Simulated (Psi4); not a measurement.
# [NH3]+ (SMILES [NH3+]) at UCC3/cc-pVTZ

Aim: the energy change on altering one bond length of [NH3]+ at UCC3/cc-pVTZ, from 2 runs. 

The calculation is run with Psi4 1.11.

1 further run of the same task is left out (set aside as unsound or not needed).

### Step 1. The system as given

[NH3]+ has 4 atoms, charge +1, and is taken as a doublet. As SMILES, `[NH3+]`. The shape is that of a GFN2-xTB optimisation.

Bond lengths: N1–H2 1.028 Å, N1–H3 1.028 Å, N1–H4 1.028 Å. Angles: H2–N1–H3 120.0°, H2–N1–H4 120.0°, H3–N1–H4 120.0°.

### Step 2. The energy at UCC3/cc-pVTZ

Input file job.dat:

```
memory 1.6 GB

molecule m {
  1 2
  N
  H 1 r2
  H 1 r3 2 a3
  H 1 r4 3 a4 2 d4

  r2 = 1.027738
  r3 = 1.027718
  a3 = 120.02048
  r4 = 1.027679
  a4 = 120.00147
  d4 = -179.77124
  symmetry c1
  no_reorient
  no_com
}

set basis cc-pVTZ
set reference uhf
set puream true
set e_convergence 1e-09
set d_convergence 1e-08
set scf_type pk
set num_frozen_docc 1
set maxiter 200

energy("cc3")
print_variables()
```

Command:

```sh
$ psi4 job.dat job.out -n 1
```

job.out:

```text
[...]
  Running in c1 symmetry.
[...]
  Nuclear repulsion =   11.704921003285135
[...]
  Multiplicity = 2
[...]
  Nalpha       = 5
  Nbeta        = 4
[...]
    Number of basis functions: 72
[...]
   @UHF iter   1:   -55.86788047223870   -2.47317e-01   3.02595e-03 ADIIS/DIIS
[...]
   @UHF iter  10:   -55.90291702733782   -4.51195e-12   6.41693e-09 DIIS
[...]
   @S^2 Observed:                7.613432840E-01
[...]
    Orbital Energies [Eh]
    ---------------------
    Alpha Occupied:
       1A    -16.007844     2A     -1.582236     3A     -1.055939
       4A     -1.055867     5A     -0.919577
    Alpha Virtual:
       6A     -0.124352     7A     -0.037271     8A     -0.037261
       9A      0.168345    10A      0.168429    11A      0.223908
      12A      0.273858    13A      0.396879    14A      0.396899
      15A      0.404475    16A      0.474743    17A      0.474831
      18A      0.756463    19A      0.886681    20A      0.886852
      21A      0.889117    22A      1.044493    23A      1.238015
      24A      1.238111    25A      1.242238    26A      1.242376
[...]
  @UHF Final Energy:   -55.90291702733782
   => Energetics <=
    Nuclear Repulsion Energy =             11.7049210032851345
    One-Electron Energy =                 -95.1133231597868019
    Two-Electron Energy =                  27.5054851291638442
    Total Energy =                        -55.9029170273378213
  UHF NO Occupations:
  HONO-2 :    3  A 1.9989590
  HONO-1 :    4  A 1.9964037
[...]
 Multipole Moments:
 ------------------------------------------------------------------------------------
     Multipole            Electronic (a.u.)      Nuclear  (a.u.)        Total (a.u.)
 ------------------------------------------------------------------------------------
 L = 1.  Multiply by 2.5417464519 to convert [e a0] to [Debye]
 Dipole X            :         -0.0010104            0.0027402            0.0017298
 Dipole Y            :          0.0001401           -0.0002647           -0.0001246
 Dipole Z            :         -0.0000096            0.0000529            0.0000433
 Magnitude           :                                                    0.0017349
[...]
      * MP2 total energy                      =  -56.081750099714753
[...]
```

It took 67 s on 1 thread of Intel Xeon 6975P-C (Granite Rapids), shared host; peak memory 0.53 GiB.

### Step 3. The distorted shape, same level

Input file h3n.xyz:

```xyz
4
H3N
N     -0.145212    -0.144798     0.230332
H      0.365348    -0.382728     1.089962
H     -1.140812    -0.383498     0.140852
H      0.484620     0.479080    -0.769160
```

Input file run_ase.py:

```python
import numpy as np
from ase.calculators.psi4 import Psi4
from ase.io import read

mol = read('h3n.xyz')
calc = Psi4(atoms=mol, method='cc3', basis='cc-pVTZ', memory='1600MB', num_threads=1, charge=1, multiplicity=2, label='h3n', reference='uhf')
calc.psi4.set_options({'puream': True, 'e_convergence': 1e-09, 'd_convergence': 1e-08, 'scf_type': 'pk', 'num_frozen_docc': 1, 'maxiter': 200})
mol.calc = calc

print(f'energy: {mol.get_potential_energy():.6f} eV')
```

Command:

```sh
$ python run_ase.py
```

h3n.dat:

```text
[...]
  Running in c1 symmetry.
[...]
  Nuclear repulsion =   10.794064616452232
[...]
  Multiplicity = 2
[...]
  Nalpha       = 5
  Nbeta        = 4
[...]
    Number of basis functions: 72
[...]
   @UHF iter   1:   -55.81917722759460   -3.64925e-01   2.86683e-03 ADIIS/DIIS
[...]
   @UHF iter  12:   -55.85381208926654   -7.16938e-12   6.27958e-09 DIIS
[...]
   @S^2 Observed:                7.754328819E-01
[...]
    Orbital Energies [Eh]
    ---------------------
    Alpha Occupied:
       1A    -16.004599     2A     -1.538413     3A     -1.037716
       4A     -0.955719     5A     -0.899276
    Alpha Virtual:
       6A     -0.165666     7A     -0.067103     8A     -0.027831
       9A      0.148331    10A      0.173819    11A      0.211765
      12A      0.282505    13A      0.379770    14A      0.411829
      15A      0.464440    16A      0.465665    17A      0.488545
      18A      0.694468    19A      0.795373    20A      0.845779
      21A      0.893604    22A      1.004139    23A      1.192836
      24A      1.195291    25A      1.200789    26A      1.262452
[...]
  @UHF Final Energy:   -55.85381208926654
   => Energetics <=
    Nuclear Repulsion Energy =             10.7940646164522320
    One-Electron Energy =                 -93.5692690643310812
    Two-Electron Energy =                  26.9213923586123123
    Total Energy =                        -55.8538120892665404
  UHF NO Occupations:
  HONO-2 :    3  A 1.9974178
  HONO-1 :    4  A 1.9910023
[...]
 Multipole Moments:
 ------------------------------------------------------------------------------------
     Multipole            Electronic (a.u.)      Nuclear  (a.u.)        Total (a.u.)
 ------------------------------------------------------------------------------------
 L = 1.  Multiply by 2.5417464519 to convert [e a0] to [Debye]
 Dipole X            :          0.0237988            0.1116594            0.1354582
 Dipole Y            :          0.0224963            0.1135534            0.1360497
 Dipole Z            :         -0.0378881           -0.1768619           -0.2147500
 Magnitude           :                                                    0.2880556
[...]
      * MP2 total energy                      =  -56.037247557957890
[...]
```

The script printed:

```text
Memory set to   1.490 GiB by Python driver.
  Threads set to 1 by Python driver.

  Memory set to   1.490 GiB by Python driver.
  Threads set to 1 by Python driver.
energy: -1525.560672 eV
```

It took 89 s on 1 thread of Intel Xeon 6975P-C (Granite Rapids), shared host; peak memory 0.54 GiB.

### Step 4. What came out

Level: UCC3/cc-pVTZ, 1 core orbital frozen.

| quantity | value |
| --- | --- |
| first shape: ground-state or mean-field energy | -56.10547 Eh |
| first shape: HOMO energy (Hartree–Fock orbitals) (highest over α and β) | -25.02 eV |
| first shape: LUMO energy (Hartree–Fock orbitals) (lowest over α and β) | -6.47 eV |
| first shape: correlation energy (1 core orbital frozen) | -202.5 mEh |
| first shape: ⟨S²⟩ of the reference determinant | 0.761 |
| first shape: T1 diagnostic | 0.010 |
| distorted shape: ground-state or mean-field energy | -56.06332 Eh |
| distorted shape: HOMO energy (Hartree–Fock orbitals) (highest over α and β) | -24.47 eV |
| distorted shape: LUMO energy (Hartree–Fock orbitals) (lowest over α and β) | -5.90 eV |
| distorted shape: correlation energy (1 core orbital frozen) | -209.5 mEh |
| distorted shape: ⟨S²⟩ of the reference determinant | 0.775 |
| distorted shape: T1 diagnostic | 0.020 |
| energy change with the N1–H4 bond stretched from 1.028 to 1.336 Å | 1.147 eV |

What this shows: With the N1–H4 bond stretched from 1.028 to 1.336 Å the energy rises by 1.15 eV (111 kJ/mol). The first shape isn't relaxed at this level, so the change isn't measured from a minimum.
